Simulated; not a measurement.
Nudged elastic band run: H4OSi

Input:

```yaml
crystal:
  periodic: [false, false, false]
  atoms:
    - { symbol: Si, position_ang: [0.299091, -0.020775, 0.075065] }
    - { symbol: O, position_ang: [0.607513, -0.113556, 1.731828] }
    - { symbol: H, position_ang: [-0.1778, -0.170688, 2.287315] }
    - { symbol: H, position_ang: [1.64065, 0.05451, -0.571884] }
    - { symbol: H, position_ang: [-0.506791, 1.195509, -0.278176] }
    - { symbol: H, position_ang: [-0.442162, -1.2264, -0.425546] }
basis:
  gaussian: { orbitals: cc-pVDZ }
hamiltonian:
  xc: pbe0
neb:
  order_check: false
  images: 8
  f_tol: 0.05
  max_iterations: 60
  climbing: false
  final_atoms:
    - { symbol: Si, position_ang: [0.03853383, 0.19567298, -0.74062528] }
    - { symbol: O, position_ang: [0.95381792, 0.16017017, 1.14620154] }
    - { symbol: H, position_ang: [0.39901052, -0.32652386, 1.77283328] }
    - { symbol: H, position_ang: [1.78223525, -0.33615778, 1.08421157] }
    - { symbol: H, position_ang: [-1.02839584, 1.1120819, -0.12211628] }
    - { symbol: H, position_ang: [-0.72470069, -1.0866434, -0.32190283] }
  initial_path:
    images:
      - { positions_ang: [[0.299091, -0.020775, 0.075065], [0.607513, -0.113556, 1.731828], [-0.1778, -0.170688, 2.287315], [1.64065, 0.05451, -0.571884], [-0.506791, 1.195509, -0.278176], [-0.442162, -1.2264, -0.425546]] }
      - { positions_ang: [[0.23313234, -0.01612425, 0.0581339], [0.70204375, -0.08840938, 1.69612554], [-0.11123497, -0.19536662, 2.20209021], [1.63822048, 0.04235787, -0.37234698], [-0.54592378, 1.19468023, -0.32532347], [-0.49573683, -1.21853786, -0.44007719]] }
      - { positions_ang: [[0.16717368, -0.0114735, 0.0412028], [0.7965745, -0.06326275, 1.66042307], [-0.04466993, -0.22004523, 2.11686541], [1.63579096, 0.03020575, -0.17280997], [-0.58505656, 1.19385146, -0.37247093], [-0.54931165, -1.21067572, -0.45460838]] }
      - { positions_ang: [[0.10121503, -0.00682275, 0.0242717], [0.89110526, -0.03811613, 1.62472061], [0.0218951, -0.24472385, 2.03164062], [1.63336144, 0.01805362, 0.02672705], [-0.62418935, 1.19302268, -0.4196184], [-0.60288648, -1.20281358, -0.46913957]] }
      - { positions_ang: [[0.03525637, -0.002172, 0.0073406], [0.98563601, -0.0129695, 1.58901814], [0.08846014, -0.26940246, 1.94641582], [1.63093192, 0.00590149, 0.22626406], [-0.66332213, 1.19219391, -0.46676587], [-0.6564613, -1.19495144, -0.48367077]] }
      - { positions_ang: [[0.00630557, 0.02187778, -0.08329165], [1.02411433, 0.01744452, 1.52394854], [0.15255019, -0.28671756, 1.88925119], [1.64666361, -0.03750604, 0.41027468], [-0.72127822, 1.18292423, -0.4494259], [-0.68785449, -1.17942293, -0.47215486]] }
      - { positions_ang: [[0.01436264, 0.06532658, -0.24762506], [1.00654023, 0.05312593, 1.42951179], [0.21416528, -0.29666914, 1.86014671], [1.68055652, -0.11216897, 0.57875891], [-0.79805762, 1.16521365, -0.36759849], [-0.69706604, -1.15622805, -0.43459185]] }
      - { positions_ang: [[0.0224197, 0.10877538, -0.41195846], [0.98896613, 0.08880734, 1.33507504], [0.27578036, -0.30662071, 1.83104223], [1.71444943, -0.18683191, 0.74724313], [-0.87483703, 1.14750306, -0.28577109], [-0.70627759, -1.13303317, -0.39702885]] }
      - { positions_ang: [[0.03047677, 0.15222418, -0.57629187], [0.97139202, 0.12448876, 1.24063829], [0.33739544, -0.31657229, 1.80193775], [1.74834234, -0.26149484, 0.91572735], [-0.95161643, 1.12979248, -0.20394368], [-0.71548914, -1.10983828, -0.35946584]] }
      - { positions_ang: [[0.03853383, 0.19567298, -0.74062528], [0.95381792, 0.16017017, 1.14620154], [0.39901052, -0.32652386, 1.77283328], [1.78223525, -0.33615778, 1.08421157], [-1.02839584, 1.1120819, -0.12211628], [-0.72470069, -1.0866434, -0.32190283]] }
```

Run as:

```bash
$ dft run input.yaml --threads 1 --pin off --max-ram 2048MiB --backend cpu --events-out ev --progress --plain --runs-dir out
```

Output, in part (warnings, iteration lines, the closing report on the highest movable image, with atoms numbered from 0):

```
NEB end point (image 0): max|allowed force component| = 1.511e-2 eV/Å (the criterion of neb.relax_end_points is 1.000e-2)
NEB end point (image 9): max|allowed force component| = 2.988e-2 eV/Å (the criterion of neb.relax_end_points is 1.000e-2)
NEB iter   1: max|band force component| = 4.954e0 eV/Å  barrier→ = 4.7640 eV  barrier← = 2.6571 eV  Δτ_max = 0.1919 Å  (219 SCF iters)
NEB iter   2: max|band force component| = 2.354e0 eV/Å  barrier→ = 3.5203 eV  barrier← = 1.4135 eV  Δτ_max = 0.1927 Å  (202 SCF iters)
NEB iter   3: max|band force component| = 1.478e0 eV/Å  barrier→ = 3.1170 eV  barrier← = 1.0102 eV  Δτ_max = 0.2000 Å  (198 SCF iters)
NEB iter   4: max|band force component| = 1.028e0 eV/Å  barrier→ = 2.9842 eV  barrier← = 0.8774 eV  Δτ_max = 0.1902 Å  (199 SCF iters)
NEB iter   5: max|band force component| = 6.375e-1 eV/Å  barrier→ = 2.9857 eV  barrier← = 0.8789 eV  Δτ_max = 0.1842 Å  (191 SCF iters)
NEB iter   6: max|band force component| = 1.023e0 eV/Å  barrier→ = 3.0022 eV  barrier← = 0.8954 eV  Δτ_max = 0.0992 Å  (196 SCF iters)
NEB iter   7: max|band force component| = 1.648e0 eV/Å  barrier→ = 2.9115 eV  barrier← = 0.8047 eV  Δτ_max = 0.0418 Å  (179 SCF iters)
NEB iter   8: max|band force component| = 3.848e-1 eV/Å  barrier→ = 2.8439 eV  barrier← = 0.7371 eV  Δτ_max = 0.0480 Å  (175 SCF iters)
NEB iter   9: max|band force component| = 1.160e-1 eV/Å  barrier→ = 2.8222 eV  barrier← = 0.7154 eV  Δτ_max = 0.0110 Å  (173 SCF iters)
NEB iter  10: max|band force component| = 6.417e-2 eV/Å  barrier→ = 2.8344 eV  barrier← = 0.7276 eV  Δτ_max = 0.0053 Å  (162 SCF iters)
NEB iter  11: max|band force component| = 2.352e-2 eV/Å  barrier→ = 2.8319 eV  barrier← = 0.7251 eV  Δτ_max = 0.0000 Å  (316 SCF iters)
Total energy: -9981.89662576 eV, -366.8279350243 hartree
Atom 0 at     0.142853    -0.016926    -0.449513 Å, force    -0.055189    -0.109818    -1.138415 eV/Å
Atom 1 at     0.698612     0.199920     1.489985 Å, force     0.771131    -0.142265    -0.515750 eV/Å
Atom 2 at     0.694189    -0.639632     1.982174 Å, force    -0.070468     0.004093    -0.114768 eV/Å
Atom 3 at     1.439489     0.040360     0.703994 Å, force    -0.067485     0.195888     1.461361 eV/Å
Atom 4 at    -0.664172     1.254433    -0.554365 Å, force    -0.308774    -0.052312     0.114270 eV/Å
Atom 5 at    -0.890470    -1.119555    -0.353674 Å, force    -0.269214     0.104413     0.193302 eV/Å
Dipole moment:     0.107061    -0.263712     0.396672 e Å
```

The run converged. Beside the main top the profile has a ripple of under 15 meV (maxima at images 1, 6), which may be a very shallow well or noise. Neighbouring images differ by up to 1.8 eV, so the band resolves the path poorly. No image climbed, so the highest image needn't sit at the top of the path. The orbitals stay closed-shell, which can raise the energy where a bond breaks towards radicals; this wasn't checked here.

Final band (atoms are numbered from 1 in the order of the input):

```
image  path coordinate (Å)  energy (eV)  Si1–H4 (Å)  O2–H4 (Å)
    0                 0.00         0.00        1.49       2.53
    1                 0.47         0.02        1.50       2.58
    2                 0.95         0.01        1.50       2.65
    3                 1.43         0.04        1.50       2.54
    4                 1.90         0.75        1.49       2.12
    5                 2.38         2.58        1.52       1.60
    6                 2.85         2.83        1.74       1.09
    7                 3.33         2.24        2.24       0.97
    8                 3.80         2.12        2.55       0.97
    9                 4.28         2.11        2.58       0.97
```

Run time: 35 s on 1 thread of AMD EPYC 9R45 96-Core Processor (Zen 5), with other jobs on the host, peak memory 0.12 GiB.
